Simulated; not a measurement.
# C4H7O: rigid torsion scan from a Python script

Aim: a rigid torsion scan, for C4H7O, run from a script. SMILES: C[C]1OC1C.

All numbers are computed with the Python package of the program. Level of theory: r2SCAN+D3(BJ)/6-31G*.

**1. Starting point**

Bond lengths: C1–C2 1.531 Å, C2–O3 1.413 Å, C2–C4 1.494 Å, O3–C4 1.407 Å, C4–C5 1.531 Å, C1–H6 1.109 Å, C1–H7 1.110 Å, C1–H8 1.111 Å, C4–H9 1.110 Å, C5–H10 1.111 Å, C5–H11 1.110 Å, C5–H12 1.110 Å. Angles (14 of 22 angles, heavy atoms first): C1–C2–O3 110.5°, C1–C2–C4 116.1°, O3–C2–C4 57.8°, C2–O3–C4 64.0°, C2–C4–O3 58.2°, C2–C4–C5 120.8°, O3–C4–C5 111.6°, C2–C1–H6 108.5°, C2–C1–H7 110.3°, C2–C1–H8 112.2°, C2–C4–H9 117.0°, O3–C4–H9 111.7°, C5–C4–H9 119.8°, C4–C5–H10 112.4°.

No structure file is read: the coordinates are typed or built in the script.

**2. Script**

Contents of c4h7o.py:

```python
# -*- coding: utf-8 -*-
'''Rigid torsion scan of C4H7O.'''

import dft as az
from ase import Atoms

BASIS_SET = '6-31G*'
XC = 'r2SCAN'
DISPERSION = 'd3bj'
FORCE_TOL = 0.02


def main():
    atoms = Atoms(['C', 'C', 'O', 'C', 'C', 'H', 'H', 'H', 'H', 'H', 'H', 'H'], positions=[
        (1.2673, 0.7287, 0.7002),
        (0.797, -0.7271, 0.7622),
        (-0.513, -0.8012, 1.2874),
        (-0.3828, -1.0722, -0.087),
        (-1.074, -0.0043, -0.9391),
        (2.1935, 0.8244, 1.3029),
        (1.508, 1.0114, -0.3461),
        (0.5142, 1.4318, 1.1172),
        (-0.5455, -2.1471, -0.3097),
        (-1.2794, 0.9255, -0.3676),
        (-2.0438, -0.4042, -1.3012),
        (-0.4415, 0.2342, -1.8191),
    ])

    # start the scan from a relaxed geometry
    first = (
        az.Crystal.molecule_from_ase(atoms).calculation()
        .basis(gaussian=BASIS_SET)
        .functional(XC, dispersion=DISPERSION)
        .spin('collinear', total=1)
        .relax(force_tolerance=FORCE_TOL, max_steps=80)
    )
    atoms.positions = first.run().report['positions_ang']

    start = atoms.get_dihedral(2, 1, 0, 5)
    energies = {}
    for turn in range(0, 121, 15):
        turned = atoms.copy()
        turned.set_dihedral(2, 1, 0, 5, start + turn, indices=[0, 5, 6, 7])
        job = az.Crystal.molecule_from_ase(turned).calculation()
        job = job.basis(gaussian=BASIS_SET)
        job = job.functional(XC, dispersion=DISPERSION)
        job = job.spin('collinear', total=1)
        energies[round((start + turn) % 360)] = job.run().report['free_energy_ev']
    floor = min(energies.values())
    print('dihedral O2-C1-C0-H5 (deg)   E - E(min) (eV)')
    for angle, e in sorted(energies.items()):
        print(f'{angle:8d} {(e - floor):14.3f}  ' + '#' * int(30 * (e - floor) / max(max(energies.values()) - floor, 1e-9)))


if __name__ == '__main__':
    main()
```

**3. The input behind the calls**

The engine receives this input (first run):

```yaml
crystal:
  periodic: [false, false, false]
  atoms:
    - { symbol: C, position_ang: [1.2673, 0.7287, 0.7002] }
    - { symbol: C, position_ang: [0.797, -0.7271, 0.7622] }
    - { symbol: O, position_ang: [-0.513, -0.8012, 1.2874] }
    - { symbol: C, position_ang: [-0.3828, -1.0722, -0.087] }
    - { symbol: C, position_ang: [-1.074, -0.0043, -0.9391] }
    - { symbol: H, position_ang: [2.1935, 0.8244, 1.3029] }
    - { symbol: H, position_ang: [1.508, 1.0114, -0.3461] }
    - { symbol: H, position_ang: [0.5142, 1.4318, 1.1172] }
    - { symbol: H, position_ang: [-0.5455, -2.1471, -0.3097] }
    - { symbol: H, position_ang: [-1.2794, 0.9255, -0.3676] }
    - { symbol: H, position_ang: [-2.0438, -0.4042, -1.3012] }
    - { symbol: H, position_ang: [-0.4415, 0.2342, -1.8191] }
basis:
  gaussian:
    orbitals: "6-31G*"
hamiltonian:
  xc: r2scan
  dispersion: d3bj
magnetization:
  spin_polarized: true
  initial_magnetization: 1.0
relax:
  f_tol: 0.02
  max_steps: 80
```

**4. Launch**

Command:

```sh
> python c4h7o.py
```

What it wrote:

```text
DeckWarning: the engine holds no damping parameters fitted to this dispersion correction and functional, so the run takes those fitted to r2scan beside the three-body term, which d3bj leaves out (hamiltonian.dispersion, under Limitations)
dihedral O2-C1-C0-H5 (deg)   E - E(min) (eV)
      65          0.000
      80          0.009  ####
      95          0.032  ##############
     110          0.056  ########################
     125          0.067  ##############################
     140          0.059  ##########################
     155          0.038  ################
     170          0.015  ######
     185          0.005  ##
```

(Warnings from the package without file and line.)

Wall time 2.9 min (1 thread of Arm Neoverse V2, shared host); peak memory 0.28 GiB.

**5. Path of the relaxation of run 0**

The steps of the relaxation:

| step | energy from step 1 (eV) | largest force component (eV/Å) |
| --- | --- | --- |
| 1 | 0.0000 | 2.2971 |
| 2 | -0.3569 | 1.0484 |
| 3 | -0.4390 | 0.5720 |
| 4 | -0.4839 | 0.2085 |
| 5 | -0.4961 | 0.1266 |
| 6 | -0.4978 | 0.4970 |
| 7 | -0.5344 | 0.1087 |
| 8 | -0.5386 | 0.0420 |
| 9 | -0.5397 | 0.0980 |
| 10 | -0.5397 | 0.0663 |
| 11 | -0.5401 | 0.0413 |
| 12 | -0.5403 | 0.0073 |

Step 1 is the start.

Before: Bond lengths: C1–C2 1.531 Å, C2–O3 1.413 Å, C2–C4 1.494 Å, O3–C4 1.407 Å, C4–C5 1.531 Å, C1–H6 1.109 Å, C1–H7 1.110 Å, C1–H8 1.111 Å, C4–H9 1.110 Å, C5–H10 1.111 Å, C5–H11 1.110 Å, C5–H12 1.110 Å. Angles (14 of 22 angles, heavy atoms first): C1–C2–O3 110.5°, C1–C2–C4 116.1°, O3–C2–C4 57.8°, C2–O3–C4 64.0°, C2–C4–O3 58.2°, C2–C4–C5 120.8°, O3–C4–C5 111.6°, C2–C1–H6 108.5°, C2–C1–H7 110.3°, C2–C1–H8 112.2°, C2–C4–H9 117.0°, O3–C4–H9 111.7°, C5–C4–H9 119.8°, C4–C5–H10 112.4°.

After: Bond lengths: C1–C2 1.485 Å, C2–O3 1.385 Å, C2–C4 1.453 Å, O3–C4 1.479 Å, C4–C5 1.504 Å, C1–H6 1.097 Å, C1–H7 1.096 Å, C1–H8 1.103 Å, C4–H9 1.093 Å, C5–H10 1.095 Å, C5–H11 1.097 Å, C5–H12 1.098 Å. Angles (14 of 22 angles, heavy atoms first): C1–C2–O3 122.5°, C1–C2–C4 134.2°, O3–C2–C4 62.8°, C2–O3–C4 60.9°, C2–C4–O3 56.3°, C2–C4–C5 124.1°, O3–C4–C5 114.9°, C2–C1–H6 110.1°, C2–C1–H7 110.7°, C2–C1–H8 111.8°, C2–C4–H9 117.6°, O3–C4–H9 112.5°, C5–C4–H9 115.7°, C4–C5–H10 111.0°.

Run 0 is this relaxation; the runs after it count from 1.

**6. The engine's runs**

The 9 runs, in the order started:

| run | turn (°) | energy from run 1 (eV) | <S²> | SCF cycles | CPU time (s) |
| --- | --- | --- | --- | --- | --- |
| 1 | 0 | 0.0000 | 0.75 | 20 | 7.3 |
| 2 | 15 | 0.0092 | 0.75 | 20 | 7.3 |
| 3 | 30 | 0.0320 | 0.75 | 20 | 7.3 |
| 4 | 45 | 0.0558 | 0.75 | 20 | 7.3 |
| 5 | 60 | 0.0671 | 0.75 | 20 | 7.3 |
| 6 | 75 | 0.0592 | 0.75 | 20 | 7.3 |
| 7 | 90 | 0.0375 | 0.75 | 20 | 7.3 |
| 8 | 105 | 0.0153 | 0.75 | 20 | 7.3 |
| 9 | 120 | 0.0051 | 0.75 | 20 | 7.3 |

**7. Summary of results**

```
              quantity     value
         runs compared         9
       range of energy  0.067 eV
lowest point, turn (°)         0
```

**Reading.** The lowest point lies at a turn of 0°, the highest 0.067 eV (6.5 kJ/mol) above it at 60°. The grid can miss the true lowest and highest points, and the rest of the molecule is held rigid. Run 0: The relaxation took 11 moves; the largest shift is 0.898 Å, of atom 7 (H). So large a move can change the bonding: the results belong to the relaxed structure. Reading the output:
- The scan is rigid and the energies are electronic, in a modest basis. With rigid groups the curve can differ much from the relaxed path, the start wasn't checked as a minimum of this torsion, and equivalent turns needn't return to the same energy.
- The species is open-shell (spin multiplicity 2).
- A dispersion term here runs with damping parameters fitted for another variant or functional.
